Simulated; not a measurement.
**Zr: stress in a strained cell**

Zr is deformed so: z strained by -1 % at fixed volume. What stress and forces result, by LAPW, PAW and all-electron datasets made for the crystal?

Program: an electronic-structure code. Level of theory: DFT PBE, scalar-relativistic. These are calculated values, not measurements.

2 further runs of the same task are left out: 1 that didn't finish, 1 set aside as unsound or not needed.

### 1 Starting point

Symmetry: Im-3m, No. 229, cubic system. The conventional cell has a = 3.575 Å, b = 3.575 Å, c = 3.575 Å, α = 90.00°, β = 90.00°, γ = 90.00°. Zr (site symmetry m-3m) is surrounded by 8 Zr at 3.10 Å.

Coordinates:

```
CELL_PARAMETERS angstrom
-1.78744 1.78744 1.78744
1.78744 -1.78744 1.78744
1.78744 1.78744 -1.78744
ATOMIC_POSITIONS crystal
Zr 0.00000 0.00000 0.00000
```

### 2 The deformed structure

Space group Im-3m before, I4/mmm after.

### 3 LAPW, all electrons

input.yaml reads:

```yaml
crystal:
  lattice:
    - [-1.7964411668, 1.7964411668, 1.7695620285]
    - [1.7964411668, -1.7964411668, 1.7695620285]
    - [1.7964411668, 1.7964411668, -1.7695620285]
  atoms:
    - { symbol: Zr, position: [0.0, 0.0, 0.0] }
kpoints:
  mp_grid: { grid: [16, 16, 16] }
scf:
  occupations: { method: fermi_dirac, width: 0.05 }
hamiltonian:
  xc: pbe
  pseudopotentials: { kind: all_electron, lapw: { basis_error: 0.00025 } }
output:
  forces: true
  stress: true
  eigenvalues: true
```

The run is started by

```console
$ dft run input.yaml --threads 1 --pin off --max-ram 2048MiB --backend cpu --events-out ev --progress --plain --runs-dir out
```

Log, cut to the lines that bear on the results:

```text
LAPW: plane waves up to 7.446 Å⁻¹, error target 2.5e-4 eV per atom; small_component_spin mean_spin; Zr in spheres of 1.548 Å, 28 of its electrons in bands, Dirac shells []
[...]
Pseudopotentials: kind: all_electron
Pseudopotential: Zr, LAPW, valence charge 28, Koelling and Harmon's equation, gaussian nucleus
Functional definition: PBE
[...]
Crystal: 1 atoms, lattice volume = 22.843 Å³
Basis set: ecut = 211.25902698640698 eV, 161 PW (Γ), exchange–correlation at level 2
Bands: 18, of which v1, the nominal top of the filled ones, is band 14 counted from 1 (13 counted from 0)
Symmetry: 16 space group operations
Space group: I4/mmm (ITA 139), of the structure as read, at distance tolerance 2.8e-5 Å
k-points: 349 of 4096
[...]
SCF iter   1: F=—  HF=-97927.099696 eV  |F-HF|=—  |Δ(HF+E_count)|=         —  Δρ=1.39e-2  dr2=3.87e-2  ethr=1.36e-4  ⟨swp⟩=3.0  Hψ=40631  notcnv=0
[...]
the basis was enlarged: its passes take 184.5 KiB over the memory plan, 1 of 1 planned eigensolver slots
[...]
SCF iter   7: F=-97927.035640 eV  HF=-97927.035640 eV  |F-HF|=1.27e-9  |Δ(HF+E_count)|=   1.03e-7  Δρ=9.47e-6  dr2=1.29e-8  ethr=6.19e-9  ⟨swp⟩=2.0  Hψ=18643  notcnv=0
[...]
SCF converged after 7 iterations
Free energy (F): -97927.035640 eV
[...]
E sigma→0 (E₀):  -97927.027876 eV
Entropy (-TS):   -0.015528 eV (-15.528 meV/atom)
Fermi energy:    15.824791 eV
[...]
--- Forces (eV/Å), atoms counted from 1 ---
  atom   1  Zr     0.00000000     0.00000000    -0.00000000
[...]
--- Stress (GPa, compression-positive) ---
        0.144769       0.000000       0.000000
        0.000000       0.144769      -0.000000
        0.000000      -0.000000      -0.200287
  P = ⅓ Tr σ = 0.0298 GPa (0.298 kbar)
--- Band table (eV; the first three rows and the last of 349) ---
  k-point 0: bands = ["-295.3502", "-295.3487", "-295.3487", "-152.5043", "-152.5035", "-152.5017", "-152.5017", "-152.5002", "-32.6122", "-10.1045", "-10.1045", "-10.1043", "10.4388", "16.8623", "17.0136", "17.0136", "19.3777", "19.5847"]
[...]
```

Run time: 23 s. Hardware: 1 thread of Arm Neoverse V2, shared host; peak memory 0.51 GiB.

This run gives: pressure 0.03 GPa; no gap.

### 4 PAW with frozen cores

Changes to input.yaml since step 3:

```diff
@@ -13,3 +13,3 @@
   xc: pbe
-  pseudopotentials: { kind: all_electron, lapw: { basis_error: 0.00025 } }
+  pseudopotentials: { kind: paw }
 output:
@@ -18 +18,2 @@
   eigenvalues: true
+  efg: { contact_densities: true }
```

The run is started by

```console
$ dft run input.yaml --threads 1 --pin off --max-ram 2048MiB --backend cpu --events-out ev --progress --plain --runs-dir out
```

Log, cut to the lines that bear on the results:

```text
Zr: output.efg is read without spin–orbit coupling, which moves field gradients at and beside such atoms by some per cent and up to a factor of two; PAW files take it under magnetization.noncollinear and magnetization.spin_orbit
[...]
Pseudopotentials: kind: paw
Pseudopotential: Zr, paw, valence charge 12, recommended cutoff 420 eV (normal)
[... 1 set-up line as earlier in the session ...]
[...]
Crystal: 1 atoms, lattice volume = 22.843 Å³
Basis set: ecut = 420 eV, 433 PW (Γ), exchange–correlation on 48×48×48 points (8 copies of the dense FFT grid, shifted against one another)
Bands: 10, of which v1, the nominal top of the filled ones, is band 6 counted from 1 (5 counted from 0)
[... 2 set-up lines as earlier in the session ...]
k-points: 349 of 4096
[...]
SCF converged after 6 iterations
Free energy (F): -4183.759790 eV
[...]
E sigma→0 (E₀):  -4183.752028 eV
Entropy (-TS):   -0.015525 eV (-15.525 meV/atom)
Fermi energy:    14.024801 eV
[...]
--- Forces (eV/Å), atoms counted from 1 ---
  atom   1  Zr     0.00000000    -0.00000000     0.00000000
[...]
--- Stress (GPa, compression-positive) ---
        0.119073       0.000000       0.000000
        0.000000       0.119073      -0.000000
        0.000000      -0.000000      -0.225810
  P = ⅓ Tr σ = 0.0041 GPa (0.041 kbar)
--- PAW observables at the nuclei: V_zz in 10²¹ V/m², potentials from the cell's mean, atoms counted from 1 ---
  atom   1  Zr V_zz =    +0.150757   η = 0.0000   by run symmetry: allowed
            electrostatic potential = -5928.673872 V   contact ρ = 490535.254023 e/Å³
--- Band table (eV; the first three rows and the last of 349) ---
  k-point 0: bands = ["-34.4117", "-11.9037", "-11.9037", "-11.9035", "8.6388", "15.0623", "15.2136", "15.2136", "17.5776", "17.7847"]
[...]
```

It took 4.3 s on 1 thread of Arm Neoverse V2, shared host; peak memory 0.39 GiB.

This run gives: pressure 0.00 GPa; no gap; Vzz Zr 0.15 (η = 0.00) (10²¹ V/m²).

### 5 All-electron PAW on datasets made for the crystal

Changes to input.yaml since step 4:

```diff
@@ -13,3 +13,3 @@
   xc: pbe
-  pseudopotentials: { kind: paw }
+  pseudopotentials: { kind: all_electron, datasets: crystal }
 output:
```

The run is started by

```console
$ dft run input.yaml --threads 1 --pin off --max-ram 2048MiB --backend cpu --events-out ev --progress --plain --runs-dir out
```

Log, cut to the lines that bear on the results:

```text
[...]
band count auto-derived: 11 (N_el = 12.0; filled up to band 6; 10 by the electrons, moments and atoms)
Zr: output.efg is read without spin–orbit coupling, which moves field gradients at and beside such atoms by some per cent and up to a factor of two; PAW files take it under magnetization.noncollinear and magnetization.spin_orbit
[...]
[... 1 set-up line as earlier in the session ...]
Pseudopotential: Zr, paw, valence charge 12, recommended cutoff 240 eV (normal), Koelling and Harmon's equation, gaussian nucleus
[... 1 set-up line as earlier in the session ...]
[...]
Crystal: 1 atoms, lattice volume = 22.843 Å³
Basis set: ecut = 240 eV, 201 PW (Γ), exchange–correlation on 32×32×32 points (8 copies of the dense FFT grid, shifted against one another)
Bands: 11, of which v1, the nominal top of the filled ones, is band 6 counted from 1 (5 counted from 0)
[... 1 set-up line as earlier in the session ...]
[...]
In the spheres:  the bands' charges fall short by 3.3e-6 e at most (sound up to 1e-3)
Fermi energy:    15.824837 eV
[...]
  The terms above E_closure are by the made datasets' own strengths, without shells solved beside the bands.
--- Forces (eV/Å), atoms counted from 1 ---
  atom   1  Zr     0.00000000    -0.00000000     0.00000000
[...]
--- Stress (GPa, compression-positive) ---
        0.145945       0.000000       0.000000
        0.000000       0.145945      -0.000000
        0.000000      -0.000000      -0.199279
  P = ⅓ Tr σ = 0.0309 GPa (0.309 kbar)
--- PAW observables at the nuclei: V_zz in 10²¹ V/m², potentials from the cell's mean, atoms counted from 1 ---
  atom   1  Zr V_zz =    +0.150348   η = 0.0000   by run symmetry: allowed
            electrostatic potential = -5928.665648 V   contact ρ = 490602.036532 e/Å³
--- Band table (eV; the first three rows and the last of 349) ---
  k-point 0: bands = ["-32.6119", "-10.1043", "-10.1043", "-10.1041", "10.4388", "16.8624", "17.0137", "17.0137", "19.3777"]
[...]
```

Wall time 9.7 s (1 thread of Arm Neoverse V2, shared host); peak memory 0.43 GiB.

This run gives: pressure 0.03 GPa; no gap; Vzz Zr 0.15 (η = 0.00) (10²¹ V/m²).

### 6 Stress and forces compared

Stress (GPa, compression positive):

```
          method    xx    yy     zz    yz    xz    xy
            LAPW  0.14  0.14  -0.20  0.00  0.00  0.00
             PAW  0.12  0.12  -0.23  0.00  0.00  0.00
crystal datasets  0.15  0.15  -0.20  0.00  0.00  0.00
```

| method | pressure (GPa) | Vzz Zr (10²¹ V/m²) | SCF cycles, all passes | time |
| --- | --- | --- | --- | --- |
| LAPW | 0.03 | – | 7 | 23 s |
| PAW | 0.00 | 0.15 | 6 | 4.3 s |
| crystal datasets | 0.03 | 0.15 | 6 | 9.7 s |

### 7 Outcome

```
                                 quantity                                           value
                                 pressure  LAPW 0.03, PAW 0.00, crystal datasets 0.03 GPa
largest shear or deviatoric stress (LAPW)                                        0.23 GPa
```

**Reading.** The largest part of the stress beyond the pressure is 0.23 GPa in size, in the zz component. No run of the undeformed cell stands beside it, so the pressure holds what the given cell had before the change. PAW: stress within 0.03 GPa of LAPW. Crystal datasets: stress within 0.01 GPa of LAPW.
